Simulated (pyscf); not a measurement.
# Addition across a multiple bond or ene-type step: H₂S + acetylene (HC≡CH) → H₂C=CH–SH

Gas phase, singlet surface, charge 0. Bonds broken: S1–H2. Bonds formed: S1–C4, H2–C5. PySCF, gas phase, ωB97X-D3(BJ)/def2-SVP geometries. Correlated levels are frozen-core, on RHF or UHF. ΔMP2 is the change of the MP2 total energy from the triple- to the quadruple-zeta basis.

Transition state (Å):

```xyz
7

S     -1.2951    -1.0836     0.8346
H      0.0902    -0.4052     0.1271
H     -1.7145    -2.0113     1.7392
C     -1.1854     0.7476    -0.8905
C      0.0469     0.5527    -0.7740
H     -2.2146     1.0098    -1.0812
H      1.0092     0.8958    -1.1498
```

One imaginary mode, 1361i cm⁻¹; descent along it reached the two sides named.

```csv
bond,change,reactant side (Å),saddle,product side
S1–H2,breaks,1.345,1.697,2.9
S1–C4,forms,3.4,2.518,1.765
H2–C5,forms,3.3,1.316,1.095
```

Electronic energies relative to the separated reactants (eV):

```csv
level,barrier,reaction energy,reverse barrier
ωB97X-D3(BJ)/def2-TZVP,2.44,-1.76,4.20
PBE/def2-TZVP,1.83,-1.78,3.61
r²SCAN/def2-TZVP,2.00,-1.78,3.79
B3LYP-D3(BJ)/def2-TZVP,2.16,-1.66,3.82
PBE0-D3(BJ)/def2-TZVP,2.09,-1.88,3.97
M06-2X/def2-TZVP,2.43,-1.62,4.05
ωB97M-D3(BJ)/def2-TZVP,2.43,-1.60,4.03
HF/def2-TZVP,3.34,-1.35,4.69
MP2/def2-QZVPP,2.46,-1.51,3.97
CCSD/def2-TZVPP,2.66,-1.48,4.14
CCSD(T)/def2-TZVPP,2.42,-1.50,3.93
CCSD(T)/def2-TZVPP + ΔMP2(QZVPP),2.38,-1.51,3.89
```

With CCSD(T)/def2-TZVPP + ΔMP2(QZVPP) energies and thermal terms (ideal gas, 1 atm, RRHO with modes under 100 cm⁻¹ raised to 100, one conformer, R ln 2 for rigid chiral ones), in eV:

```tsv
T (K)	ΔH‡	ΔG‡	ΔH	ΔG
298	2.31	2.68	-1.34	-0.93
600	2.31	3.05	-1.36	-0.50
900	2.33	3.41	-1.35	-0.07
1200	2.36	3.76	-1.32	+0.35
```

One saddle was located; it need not be the lowest between these sides. The CCSD(T) − MP2 part came from the unnamed code, without density fitting, on the same reference.
